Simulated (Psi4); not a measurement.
# CH2F2O (SMILES OC(F)F) at B2PLYP/6-31G(d) (density fitting, density fitting for correlation, spherical functions, sweep point 8), part 2 of 2

Psi4 1.11. Earlier steps stand in the parts before.

### 3 The triplet

ch2f2o.py reads:

```python
import psi4

psi4.set_memory(1600000000)
psi4.set_num_threads(1)
psi4.set_output_file('psi4.out', False)

molecule = psi4.geometry("""
0 3
O      0.095100     0.985600    -0.438500
C      0.060600    -0.137800     0.302200
F      0.876300    -1.092500    -0.208200
F     -1.179700    -0.684300     0.315100
H     -0.176600     0.772900    -1.340300
H      0.366200     0.092100     1.323500
units angstrom
symmetry c1
""")

options = {'reference': 'uks', 'puream': True, 'scf_type': 'df', 'num_frozen_docc': 4, 'dft_radial_points': 250, 'dft_spherical_points': 1202, 'maxiter': 150}
psi4.set_options(options)

e_tot, wfn = psi4.energy('b2plyp/6-31G*', return_wfn=True)
print('E =', round(e_tot, 9))
```

Started as:

```
$ python ch2f2o.py
```

psi4.out:

```text
Psi4 1.11 release

   => Loading Basis Set <=

    Name: 6-31G*
    Role: ORBITAL
    Keyword: BASIS

         ---------------------------------------------------------
                                   SCF
                              UKS Reference
                        1 Threads,   1525 MiB Core
         ---------------------------------------------------------

  ==> Geometry <==

    Molecular point group: c1
    Full point group: C1

    Geometry (in Angstrom), charge = 0, multiplicity = 3:

       Center              X                  Y                   Z               Mass
    ------------   -----------------  -----------------  -----------------  -----------------
         O            0.143987575917     1.261652521351    -0.418305538683    15.994914619570
         C            0.109487575917     0.138252521351     0.322394461317    12.000000000000
         F            0.925187575917    -0.816447478649    -0.188005538683    18.998403162730
         F           -1.130812424083    -0.408247478649     0.335294461317    18.998403162730
         H           -0.127712424083     1.048952521351    -1.320105538683     1.007825032230
         H            0.415087575917     0.368152521351     1.343694461317     1.007825032230

  Running in c1 symmetry.

  Rotational constants: A =      0.34021  B =      0.33663  C =      0.18898 [cm^-1]
  Rotational constants: A =  10199.30429  B =  10091.84519  C =   5665.38696 [MHz]
  Nuclear repulsion =  134.988354426899463

  Charge       = 0
  Multiplicity = 3
  Electrons    = 34
  Nalpha       = 18
  Nbeta        = 16

  ==> Algorithm <==

  SCF Algorithm Type is DF.
  DIIS enabled.
  MOM disabled.
  Fractional occupation disabled.
  Guess Type is SAD.
  Energy threshold   = 1.00e-06
  Density threshold  = 1.00e-06
  Integral threshold = 1.00e-12

  ==> Primary Basis <==

  Basis Set: 6-31G*
    Blend: 6-31G*
    Number of shells: 28
    Number of basis functions: 60
    Number of Cartesian functions: 64
    Spherical Harmonics?: true
    Max angular momentum: 2

  ==> DFT Potential <==

   => LibXC <=

    Version 7.1.2

   => Composite Functional: B2PLYP <=

    B2PLYP Double Hybrid Exchange-Correlation Functional

    Deriv               =              1
    GGA                 =           TRUE
    Meta                =          FALSE

    Exchange Hybrid     =           TRUE
    MP2 Hybrid          =           TRUE

   => Exchange Functionals <=

    0.4700     XC_GGA_X_B88

   => Exact (HF) Exchange <=

    0.5300               HF

   => Correlation Functionals <=

    0.7300     XC_GGA_C_LYP

   => MP2 Correlation <=

    0.2700       MP2

   => LibXC Density Thresholds  <==

    XC_GGA_C_LYP:  1.00E-14
    XC_GGA_X_B88:  1.00E-15

   => Molecular Quadrature <=

    Radial Scheme          =       TREUTLER
    Pruning Scheme         =           NONE
    Nuclear Scheme         =       TREUTLER

    Blocking Scheme        =         OCTREE
    BS radius alpha        =              1
    Pruning alpha          =              1
    Radial Points          =            250
    Spherical Points       =           1202
    Total Points           =        1690152
    Total Blocks           =          11055
    Max Points             =            256
    Max Functions          =             59
    Weights Tolerance      =       1.00E-15

   => Loading Basis Set <=

    Name: (6-31G* AUX)
    Role: JKFIT
    Keyword: DF_BASIS_SCF

  ==> Integral Setup <==

  DFHelper Memory: AOs need 0.010 GiB; user supplied 0.010 GiB.
  SCF_SUBTYPE=INCORE selected. In-core MEM_DF algorithm will be used.
  Using in-core AOs.

  ==> MemDFJK: Density-Fitted J/K Matrices <==

    J tasked:                   Yes
    K tasked:                   Yes
    wK tasked:                   No
    Memory [MiB]:                10
    Algorithm:                 Core
    Schwarz Cutoff:           1E-12
    Mask sparsity (%):       0.1667
    Fitting Condition:        1E-10

   => Auxiliary Basis Set <=

  Basis Set: (6-31G* AUX)
    Blend: CC-PVDZ-JKFIT
    Number of shells: 114
    Number of basis functions: 326
    Number of Cartesian functions: 374
    Spherical Harmonics?: true
    Max angular momentum: 3

  Cached 33.3% of DFT collocation blocks in 0.865 [GiB].

  Minimum eigenvalue in the overlap matrix is 9.6297301160E-03.
  Reciprocal condition number of the overlap matrix is 2.3282245017E-03.
    Using symmetric orthogonalization.

  ==> Pre-Iterations <==

  SCF Guess: Superposition of Atomic Densities via on-the-fly atomic UHF (no occupation information).

   -------------------------
    Irrep   Nso     Nmo
   -------------------------
     A         60      60
   -------------------------
    Total      60      60
   -------------------------

  ==> Iterations <==

                           Total Energy        Delta E     RMS |[F,P]|

   @DF-UKS iter SAD:  -313.28661810573152   -3.13287e+02   0.00000e+00
   @DF-UKS iter   1:  -313.10734723526474    1.79271e-01   1.03851e-02 ADIIS/DIIS
   @DF-UKS iter   2:  -312.48674443676197    6.20603e-01   2.21863e-02 ADIIS/DIIS
   @DF-UKS iter   3:  -313.24809263111206   -7.61348e-01   3.84833e-03 ADIIS/DIIS
   @DF-UKS iter   4:  -313.27307376756448   -2.49811e-02   1.63558e-03 ADIIS/DIIS
   @DF-UKS iter   5:  -313.27964401638144   -6.57025e-03   6.92109e-04 ADIIS/DIIS
   @DF-UKS iter   6:  -313.28166828460314   -2.02427e-03   6.21727e-04 ADIIS/DIIS
   @DF-UKS iter   7:  -313.28415546252353   -2.48718e-03   6.42761e-04 ADIIS/DIIS
   @DF-UKS iter   8:  -313.28486857620908   -7.13114e-04   6.71020e-04 ADIIS/DIIS
   @DF-UKS iter   9:  -313.28313360098025    1.73498e-03   6.11523e-04 ADIIS/DIIS
   @DF-UKS iter  10:  -313.28394322717088   -8.09626e-04   5.41490e-04 ADIIS/DIIS
   @DF-UKS iter  11:  -313.28503205740071   -1.08883e-03   4.55284e-04 ADIIS/DIIS
   @DF-UKS iter  12:  -313.28554843061886   -5.16373e-04   4.62620e-04 ADIIS/DIIS
   @DF-UKS iter  13:  -313.28548359528168    6.48353e-05   4.24864e-04 ADIIS/DIIS
   @DF-UKS iter  14:  -313.28568251245503   -1.98917e-04   2.58331e-04 ADIIS/DIIS
   @DF-UKS iter  15:  -313.28544211657345    2.40396e-04   2.53489e-04 ADIIS/DIIS
   @DF-UKS iter  16:  -313.28577282295333   -3.30706e-04   2.03075e-04 ADIIS/DIIS
   @DF-UKS iter  17:  -313.28643617608031   -6.63353e-04   7.75346e-05 DIIS
   @DF-UKS iter  18:  -313.28652459491281   -8.84188e-05   4.16455e-05 DIIS
   @DF-UKS iter  19:  -313.28653958662306   -1.49917e-05   2.32726e-05 DIIS
   @DF-UKS iter  20:  -313.28654323407847   -3.64746e-06   1.08508e-05 DIIS
   @DF-UKS iter  21:  -313.28654340735591   -1.73277e-07   5.49424e-06 DIIS
   @DF-UKS iter  22:  -313.28654323050426    1.76852e-07   5.31533e-06 DIIS
   @DF-UKS iter  23:  -313.28654288167280    3.48831e-07   3.72575e-06 DIIS
   @DF-UKS iter  24:  -313.28654270397925    1.77694e-07   2.90266e-06 DIIS
   @DF-UKS iter  25:  -313.28654246209891    2.41880e-07   2.19368e-06 DIIS
   @DF-UKS iter  26:  -313.28654231891363    1.43185e-07   9.59916e-07 DIIS
  Energy and wave function converged.

  ==> Post-Iterations <==

   Electrons on quadrature grid:
      Nalpha   =   17.9999999970 ; deviation = -2.972e-09
      Nbeta    =   15.9999999985 ; deviation = -1.451e-09
      Ntotal   =   33.9999999956 ; deviation = -4.422e-09

   @Spin Contamination Metric:   8.819477842E-03
   @S^2 Expected:                2.000000000E+00
   @S^2 Observed:                2.008819478E+00
   @S   Expected:                1.000000000E+00
   @S   Observed:                1.000000000E+00

    Orbital Energies [Eh]
    ---------------------

    Alpha Occupied:

       1A    -25.473129     2A    -25.473097     3A    -19.836074
       4A    -10.902934     5A     -1.520142     6A     -1.451369
       7A     -1.277632     8A     -0.903654     9A     -0.766407
      10A     -0.728450    11A     -0.717684    12A     -0.632797
      13A     -0.611302    14A     -0.574415    15A     -0.573025
      16A     -0.541872    17A     -0.474003    18A     -0.025991

    Alpha Virtual:

      19A      0.088789    20A      0.179527    21A      0.204854
      22A      0.300188    23A      0.522389    24A      0.528336
      25A      0.606305    26A      0.730652    27A      0.801542
      28A      0.875635    29A      0.971984    30A      0.992806
      31A      1.129465    32A      1.245501    33A      1.249124
      34A      1.265047    35A      1.350350    36A      1.414110
      37A      1.427810    38A      1.432679    39A      1.462918
      40A      1.624800    41A      1.702061    42A      1.805779
      43A      1.823941    44A      1.859636    45A      1.905748
      46A      1.939215    47A      1.985626    48A      2.034062
      49A      2.070028    50A      2.138940    51A      2.241860
      52A      2.285962    53A      2.319255    54A      2.438736
      55A      2.639616    56A      2.733893    57A      2.784731
      58A      2.963012    59A      3.089946    60A      3.124230

    Beta Occupied:

       1A    -25.466000     2A    -25.465975     3A    -19.821665
       4A    -10.892902     5A     -1.500570     6A     -1.430899
       7A     -1.237802     8A     -0.836008     9A     -0.719225
      10A     -0.704412    11A     -0.683090    12A     -0.595980
      13A     -0.576577    14A     -0.559200    15A     -0.487722
      16A     -0.457310

    Beta Virtual:

      17A     -0.302847    18A      0.173038    19A      0.190631
      20A      0.205252    21A      0.228276    22A      0.320963
      23A      0.533920    24A      0.534271    25A      0.624684
      26A      0.790621    27A      0.872852    28A      0.929046
      29A      0.983874    30A      1.014208    31A      1.157259
      32A      1.259157    33A      1.262514    34A      1.269815
      35A      1.371659    36A      1.424102    37A      1.435931
      38A      1.438066    39A      1.479668    40A      1.641683
      41A      1.716936    42A      1.819337    43A      1.831767
      44A      1.870131    45A      1.909915    46A      1.949387
      47A      2.001865    48A      2.044883    49A      2.102469
      50A      2.143112    51A      2.257564    52A      2.309619
      53A      2.339886    54A      2.463353    55A      2.658134
      56A      2.742144    57A      2.808826    58A      2.972774
      59A      3.100181    60A      3.131609

    Final Occupation by Irrep:
              A
    DOCC [    16 ]
    SOCC [     2 ]
    NA   [    18 ]
    NB   [    16 ]

  @DF-UKS Final Energy:  -313.28654231891363

   => Energetics <=

    Nuclear Repulsion Energy =            134.9883544268994626
    One-Electron Energy =                -700.3814440734527125
    Two-Electron Energy =                 269.1456762152225224
    DFT Exchange-Correlation Energy =     -17.0391288875829297
    Empirical Dispersion Energy =           0.0000000000000000
    VV10 Nonlocal Energy =                  0.0000000000000000
    Total Energy =                       -313.2865423189136322

  UHF NO Occupations:
  HONO-2 :   16  A 1.9985461
  HONO-1 :   17  A 1.0000000
  HONO-0 :   18  A 1.0000000
  LUNO+0 :   19  A 0.0014539
  LUNO+1 :   20  A 0.0010905
  LUNO+2 :   21  A 0.0009722
  LUNO+3 :   22  A 0.0006866

Computation Completed

Properties will be evaluated at   0.000000,   0.000000,   0.000000 [a0]

Properties computed using the SCF density matrix

 Multipole Moments:

 ------------------------------------------------------------------------------------
     Multipole            Electronic (a.u.)      Nuclear  (a.u.)        Total (a.u.)
 ------------------------------------------------------------------------------------

 L = 1.  Multiply by 2.5417464519 to convert [e a0] to [Debye]
 Dipole X            :         -0.4674782            0.4640744           -0.0034039
 Dipole Y            :         -2.9208110            2.4898762           -0.4309348
 Dipole Z            :          0.4421169           -0.1188417            0.3232752
 Magnitude           :                                                    0.5387237

 ------------------------------------------------------------------------------------

	total time  =        116 seconds =       1.93 minutes

   => Loading Basis Set <=

    Name: (6-31G* AUX)
    Role: RIFIT
    Keyword: DF_BASIS_MP2

	 --------------------------------------------------------
	                          DF-MP2
	      2nd-Order Density-Fitted Moller-Plesset Theory
	              UMP2 Wavefunction,   1 Threads

	 --------------------------------------------------------

	 --------------------------------------------------------
	                 NBF =    60, NAUX =   252
	 --------------------------------------------------------
	   CLASS    FOCC     OCC    AOCC    AVIR     VIR    FVIR
	   ALPHA       4      18      14      42      42       0
	    BETA       4      16      12      44      44       0
	 --------------------------------------------------------

	-----------------------------------------------------------
	 ==================> DF-MP2 Energies <====================
	-----------------------------------------------------------
	 Reference Energy          =    -313.2865423189136322 [Eh]
	 Singles Energy            =      -0.0000000000000000 [Eh]
	 Same-Spin Energy          =      -0.2447512766905173 [Eh]
	 Opposite-Spin Energy      =      -0.6038111613849491 [Eh]
	 Correlation Energy        =      -0.8485624380754664 [Eh]
	 Total Energy              =    -314.1351047569891080 [Eh]
	-----------------------------------------------------------
	 ================> DF-SCS-MP2 Energies <==================
	-----------------------------------------------------------
	 SCS Same-Spin Scale       =       0.3333333333333333 [-]
	 SCS Opposite-Spin Scale   =       1.2000000000000000 [-]
	 SCS Same-Spin Energy      =      -0.0815837588968391 [Eh]
	 SCS Opposite-Spin Energy  =      -0.7245733936619388 [Eh]
	 SCS Correlation Energy    =      -0.8061571525587780 [Eh]
	 SCS Total Energy          =    -314.0926994714724287 [Eh]
	-----------------------------------------------------------

    B2PLYP Energy Summary
    ---------------------
    DFT Reference Energy                  =  -313.2865423189136322
    Scaled MP2 Correlation                =    -0.2291118582803759
    @Final double-hybrid DFT total energy =  -313.5156541771939942

	total time  =          0 seconds =       0.00 minutes
```

Standard output:

```text
E = -313.515654177
```

Run time: 2 min. Hardware: 1 thread of Intel Xeon Platinum 8488C (Sapphire Rapids), shared host; peak memory 1.3 GiB.

### 4 Results

The summary covers parts 1 to 2.

At B2PLYP/6-31G* (density fitting, density fitting for correlation, spherical functions, sweep point 8), 4 core orbitals frozen:

```
                                                         quantity          value
                                            singlet: total energy  -313.94439 Eh
                       singlet: HOMO energy (SCF part's orbitals)      -11.51 eV
                       singlet: LUMO energy (SCF part's orbitals)        3.59 eV
                     singlet: HOMO–LUMO gap (SCF part's orbitals)       15.09 eV
                                            triplet: total energy  -313.51565 Eh
triplet: HOMO energy (SCF part's orbitals) (highest over α and β)       -0.71 eV
                                                    triplet: ⟨S²⟩          2.009
                 vertical energy of the triplet above the singlet      11.666 eV
```

In words: At this shape the triplet lies 11.67 eV (1126 kJ/mol) above the singlet.
